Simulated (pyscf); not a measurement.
Structures and frequencies: ωB97X-D3(BJ)/def2-SVP in PySCF.

Question: Estimate the classical barrier height and the reaction energy of F–CH(F)–O–Si(F)(F)–F (SMILES FC(F)O[Si](F)(F)F) + H• (SMILES [H]) → HO–Si(F)(F)–F (SMILES O[Si](F)(F)F) + F–CH•–F (SMILES F[CH]F) at ωB97M-D3(BJ)/def2-TZVP. The step runs on the doublet surface, breaks C–O and forms H–O; take the separated reactants as zero.

Answer: ΔE‡ = 1.67 eV, ΔE = -0.56 eV. Zero-point energy shifts the barrier by +0.01 eV. It is a substitution at O, with an imaginary mode of 1748i cm⁻¹. This is the saddle that the search found; another between the same sides may lie lower. The angle at the attacked O is 156°.
